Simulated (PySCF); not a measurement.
PySCF input (PW6B95/def2-TZVPD):

```python
from pyscf import gto, scf, dft

mol = gto.M(
    atom='''
    C    -0.00000000   -0.00000000   -0.59802389
    N     0.00000000    0.00000000    0.53145448
    H    -0.00000000   -0.00000000   -1.67932452
    H     0.00000000    0.00000000    1.54728651
    ''',
    basis='def2-tzvpd',
    charge=1,
    spin=0,
    verbose=4,
)

mf = dft.RKS(mol, xc='pw6b95').density_fit(auxbasis='def2-universal-jkfit')
mf.grids.level = 3
mf.conv_tol = 1e-9
mf.max_cycle = 100
mf.max_memory = 1500
mf.kernel()
if not mf.converged:
    mf = mf.newton()
    mf.kernel(mf.make_rdm1())
mf.analyze()
```

End of the output:

```
Extra cycle  E= -93.8581785139633  delta_E= 2.16e-12  |g|= 4.01e-06  |ddm|= 2.71e-06
converged SCF energy = -93.8581785139633
**** SCF Summaries ****
Total Energy =                         -93.858178513963338
Nuclear Repulsion Energy =              29.580005254656470
One-electron Energy =                 -179.596493563102996
Two-electron Energy =                   56.158309794483181
Two-electron Coulomb Energy =           69.011897685385094
DFT Exchange-Correlation Energy =      -12.853587890901915
HOMO-LUMO gap [eV] =                    11.723432124778252
**** MO energy ****
MO #1   energy= -14.8400253585974  occ= 2
MO #2   energy= -10.7039701055969  occ= 2
MO #3   energy= -1.31255082247704  occ= 2
MO #4   energy= -0.991563069705919 occ= 2
MO #5   energy= -0.891881246659736 occ= 2
MO #6   energy= -0.726746114188927 occ= 2
MO #7   energy= -0.726746114188921 occ= 2
MO #8   energy= -0.295917926453034 occ= 0
MO #9   energy= -0.295917926453014 occ= 0
MO #10  energy= -0.193222424982075 occ= 0
MO #11  energy= -0.158393522915168 occ= 0
MO #12  energy= -0.140052521021877 occ= 0
MO #13  energy= -0.0746041691866466 occ= 0
MO #14  energy= -0.0746041691866109 occ= 0
MO #15  energy= -0.0490352991800051 occ= 0
MO #16  energy= -0.00630181962123574 occ= 0
MO #17  energy= -0.00630167060042115 occ= 0
MO #18  energy= 0.00606225714503162 occ= 0
MO #19  energy= 0.00606225714508606 occ= 0
MO #20  energy= 0.0591490919600199 occ= 0
MO #21  energy= 0.0681690236188924 occ= 0
MO #22  energy= 0.0681690236189082 occ= 0
MO #23  energy= 0.069945716906586  occ= 0
MO #24  energy= 0.0943683690292524 occ= 0
MO #25  energy= 0.177296293850663  occ= 0
MO #26  energy= 0.177296408496343  occ= 0
MO #27  energy= 0.187680426231016  occ= 0
MO #28  energy= 0.234679416198009  occ= 0
MO #29  energy= 0.234679416198023  occ= 0
MO #30  energy= 0.260637240659786  occ= 0
MO #31  energy= 0.326030401644872  occ= 0
MO #32  energy= 0.326030401644909  occ= 0
MO #33  energy= 0.347921805702177  occ= 0
MO #34  energy= 0.441196482519377  occ= 0
MO #35  energy= 0.473713173650932  occ= 0
MO #36  energy= 0.47371317365108   occ= 0
MO #37  energy= 0.526080956232047  occ= 0
MO #38  energy= 0.558951376368526  occ= 0
MO #39  energy= 0.558951531530213  occ= 0
MO #40  energy= 0.646313914169446  occ= 0
MO #41  energy= 0.665170422941818  occ= 0
MO #42  energy= 0.665170422941848  occ= 0
MO #43  energy= 0.701260408188947  occ= 0
MO #44  energy= 0.779657263919258  occ= 0
MO #45  energy= 1.06919283661363   occ= 0
MO #46  energy= 1.06919296769713   occ= 0
MO #47  energy= 1.14117628129784   occ= 0
MO #48  energy= 1.14117628129789   occ= 0
MO #49  energy= 1.33893723353841   occ= 0
MO #50  energy= 1.35883696969591   occ= 0
MO #51  energy= 1.40943548956842   occ= 0
MO #52  energy= 1.40943548956847   occ= 0
MO #53  energy= 1.50931183426082   occ= 0
MO #54  energy= 1.70911553016755   occ= 0
MO #55  energy= 1.70911553016758   occ= 0
MO #56  energy= 1.7522322661361    occ= 0
MO #57  energy= 2.02902753196494   occ= 0
MO #58  energy= 2.02902753196502   occ= 0
MO #59  energy= 2.19144157930645   occ= 0
MO #60  energy= 2.2613240870828    occ= 0
MO #61  energy= 2.26132408708282   occ= 0
MO #62  energy= 2.31303017549735   occ= 0
MO #63  energy= 2.32850721519738   occ= 0
MO #64  energy= 2.32850721519743   occ= 0
MO #65  energy= 2.44389623215074   occ= 0
MO #66  energy= 2.44389735838851   occ= 0
MO #67  energy= 2.62060820476551   occ= 0
MO #68  energy= 2.69351940739209   occ= 0
MO #69  energy= 2.73259683516658   occ= 0
MO #70  energy= 2.73259982490696   occ= 0
MO #71  energy= 2.77227443776854   occ= 0
MO #72  energy= 2.77227443776857   occ= 0
MO #73  energy= 3.13278674775028   occ= 0
MO #74  energy= 3.36493548041825   occ= 0
MO #75  energy= 3.36493548041832   occ= 0
MO #76  energy= 3.60720074408725   occ= 0
MO #77  energy= 3.60720074408726   occ= 0
MO #78  energy= 3.69396780414696   occ= 0
MO #79  energy= 3.76658306366468   occ= 0
MO #80  energy= 4.1480915103758    occ= 0
MO #81  energy= 4.14809232243949   occ= 0
MO #82  energy= 4.31906615813252   occ= 0
MO #83  energy= 4.31906660718965   occ= 0
MO #84  energy= 4.58171899314101   occ= 0
MO #85  energy= 4.58171899314102   occ= 0
MO #86  energy= 4.86570094339018   occ= 0
MO #87  energy= 5.27371784970988   occ= 0
MO #88  energy= 5.27371784970995   occ= 0
MO #89  energy= 5.42113420376379   occ= 0
MO #90  energy= 6.33287888334771   occ= 0
MO #91  energy= 22.2518060810529   occ= 0
MO #92  energy= 32.3093242905287   occ= 0
 ** Mulliken pop on meta-lowdin orthogonal AOs  **
 ** Mulliken pop  **
pop of  0 C 1s            1.99993
pop of  0 C 2s            1.00489
pop of  0 C 3s            0.00947
pop of  0 C 4s            0.00209
pop of  0 C 5s            0.00041
pop of  0 C 6s            0.00009
pop of  0 C 2px           0.75907
pop of  0 C 2py           0.75907
pop of  0 C 2pz           1.11218
pop of  0 C 3px           0.00440
pop of  0 C 3py           0.00440
pop of  0 C 3pz           0.01065
pop of  0 C 4px           0.00001
pop of  0 C 4py           0.00001
pop of  0 C 4pz           0.00328
pop of  0 C 3dxy          0.00000
pop of  0 C 3dyz          0.00166
pop of  0 C 3dz^2         0.00391
pop of  0 C 3dxz          0.00166
pop of  0 C 3dx2-y2       0.00000
pop of  0 C 4dxy          0.00000
pop of  0 C 4dyz          0.00051
pop of  0 C 4dz^2         0.00044
pop of  0 C 4dxz          0.00051
pop of  0 C 4dx2-y2       0.00000
pop of  0 C 5dxy          0.00000
pop of  0 C 5dyz          0.00005
pop of  0 C 5dz^2         0.00111
pop of  0 C 5dxz          0.00005
pop of  0 C 5dx2-y2       0.00000
pop of  0 C 4f-3          0.00000
pop of  0 C 4f-2          0.00000
pop of  0 C 4f-1          0.00040
pop of  0 C 4f+0          0.00460
pop of  0 C 4f+1          0.00040
pop of  0 C 4f+2          0.00000
pop of  0 C 4f+3          0.00000
pop of  1 N 1s            1.99994
pop of  1 N 2s            1.18822
pop of  1 N 3s            0.00778
pop of  1 N 4s            0.00126
pop of  1 N 5s            0.00075
pop of  1 N 6s            0.00017
pop of  1 N 2px           1.22747
pop of  1 N 2py           1.22747
pop of  1 N 2pz           1.29924
pop of  1 N 3px           0.00121
pop of  1 N 3py           0.00121
pop of  1 N 3pz           0.00420
pop of  1 N 4px           0.00026
pop of  1 N 4py           0.00026
pop of  1 N 4pz           0.00170
pop of  1 N 3dxy          0.00000
pop of  1 N 3dyz          0.00098
pop of  1 N 3dz^2         0.00753
pop of  1 N 3dxz          0.00098
pop of  1 N 3dx2-y2       0.00000
pop of  1 N 4dxy          0.00000
pop of  1 N 4dyz          0.00047
pop of  1 N 4dz^2         0.00081
pop of  1 N 4dxz          0.00047
pop of  1 N 4dx2-y2       0.00000
pop of  1 N 5dxy          0.00000
pop of  1 N 5dyz          0.00093
pop of  1 N 5dz^2         0.00123
pop of  1 N 5dxz          0.00093
pop of  1 N 5dx2-y2       0.00000
pop of  1 N 4f-3          0.00000
pop of  1 N 4f-2          0.00000
pop of  1 N 4f-1          0.00085
pop of  1 N 4f+0          0.00338
pop of  1 N 4f+1          0.00085
pop of  1 N 4f+2          0.00000
pop of  1 N 4f+3          0.00000
pop of  2 H 1s            0.69433
pop of  2 H 2s            0.01195
pop of  2 H 3s            0.00661
pop of  2 H 2px           0.00037
pop of  2 H 2py           0.00037
pop of  2 H 2pz           0.00154
pop of  2 H 3px           0.00078
pop of  2 H 3py           0.00078
pop of  2 H 3pz           0.00157
pop of  3 H 1s            0.59453
pop of  3 H 2s            0.00996
pop of  3 H 3s            0.00714
pop of  3 H 2px           0.00000
pop of  3 H 2py           0.00000
pop of  3 H 2pz           0.00104
pop of  3 H 3px           0.00058
pop of  3 H 3py           0.00058
pop of  3 H 3pz           0.00209
 ** Mulliken atomic charges  **
charge of    0C =      0.31476
charge of    1N =      0.01945
charge of    2H =      0.28171
charge of    3H =      0.38408

WARN: System has nonzero charge 1; the dipole moment is origin-dependent.
Location of origin: [0. 0. 0.]

Dipole moment(X, Y, Z, Debye):  0.00000,  0.00000, -0.33561
```

It need not be the lowest isomer of its formula.
